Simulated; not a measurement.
in.yaml

```yaml
crystal:
  periodic: [false, false, false]
  atoms:
    - {symbol: Al, position_ang: [0.000000, 0.000000, 0.319960]}
    - {symbol: Mg, position_ang: [0.000000, 0.000000, -2.080233]}
    - {symbol: H, position_ang: [0.000000, 0.000000, 1.760273]}
basis:
  gaussian: {orbitals: cc-pVDZ}
magnetization: {spin_polarized: true, initial_magnetization: 2}
correlation: {method: ccsd_t, electrons: all}
accuracy: high
scf: {lower_state_search: full}
output: {forces: true}
```

```sh
$ dft run in.yaml --threads 1 --pin off --events-out ev --progress --plain --max-ram 2393MiB
```

Roughly how long does this take on 1 thread of AMD EPYC 7B13, shared host, and how much host memory?

26 s wall and 0.29 GiB.

```
807 factors; integrals over basis functions are off by at most 3.3e-9 eV
mean field evaluation 1: about -12027.1894 eV, gradient 6.1e0 eV
mean field evaluation 2: about -12027.2371 eV, gradient 6.2e0 eV
mean field evaluation 4: about -12028.2455 eV, gradient 1.1e0 eV
mean field evaluation 8: about -12028.3120 eV, gradient 2.0e-1 eV
mean field evaluation 16: about -12028.3141 eV, gradient 1.6e-7 eV
mean field evaluation 32: about -12028.3141 eV, gradient 4.2e-4 eV
mean field evaluation 64: about -12012.8476 eV, gradient 5.8e1 eV
mean field evaluation 96: about -12028.3141 eV, gradient 1.1e-6 eV
mean field evaluation 128: about -12027.1623 eV, gradient 8.2e-1 eV
mean field evaluation 160: about -12025.3801 eV, gradient 1.3e-2 eV
...
mean field -12028.31406211 eV, -442.0323886986 hartree, gradient 3.0e-8 eV, S^2 2.017866; 10 other end points of the search recorded, 0 dependent functions left out
determinant -12028.31406211 eV, -442.0323886986 hartree, with singles and doubles -12030.92768962 eV, -442.1284377377 hartree
determinant -12027.27895249 eV, -441.9943491216 hartree, with singles and doubles -12030.13496098 eV, -442.0993054978 hartree
determinant -12025.38005699 eV, -441.9245659990 hartree, with singles and doubles -12028.11201553 eV, -442.0249636235 hartree
determinant -12025.27255516 eV, -441.9206153797 hartree, with singles and doubles -12027.97461575 eV, -442.0199142747 hartree
determinant -12025.05033277 eV, -441.9124488576 hartree, with singles and doubles -12027.77295347 eV, -442.0125033225 hartree
reference -12028.31406211 eV, -442.0323886986 hartree; 14, 12 occupied and 27, 29 virtual orbitals, 807 factors
second order -1.98040485 eV of doubles, -0.00000000 eV of singles
...
cycle  10  -2.61340344 eV  change    1.6e-7 eV  update   1.9e-7
cycle  11  -2.61340351 eV  change   -7.0e-8 eV  update   7.3e-8
cycle  12  -2.61340354 eV  change   -2.9e-8 eV  update   2.9e-8
cycle  13  -2.61340353 eV  change    3.2e-9 eV  update   1.7e-8
cycle  14  -2.61340332 eV  change    2.1e-7 eV  update   7.7e-8
cycle  15  -2.61340323 eV  change    8.9e-8 eV  update   3.1e-8
cycle  16  -2.61340323 eV  change  -4.8e-10 eV  update   9.2e-9
cycle  17  -2.61340323 eV  change   4.8e-10 eV  update   3.4e-9
cycle  18  -2.61340323 eV  change  -7.1e-10 eV  update   1.4e-9
perturbative correction -0.07075046 eV, -0.0026000316 hartree
the calculation of the forces begins
mean field evaluation 352: about -12028.2401 eV, gradient 2.2e-1 eV
Total energy: -12030.99821581 eV, -442.1310295276 hartree
Atom 0 at     0.000000     0.000000     0.319960 Å, force     0.000000    -0.000000    -0.811500 eV/Å
Atom 1 at     0.000000     0.000000    -2.080233 Å, force    -0.000000     0.000000    -2.060182 eV/Å
Atom 2 at     0.000000     0.000000     1.760273 Å, force    -0.000000     0.000000     2.871682 eV/Å
Dipole moment:    -0.000000    -0.000000    -0.020433 e Å
```

Forces (eV/Å):
```
Al   0.000  0.000 -0.811
Mg   0.000  0.000 -2.060
H    0.000  0.000  2.872
```
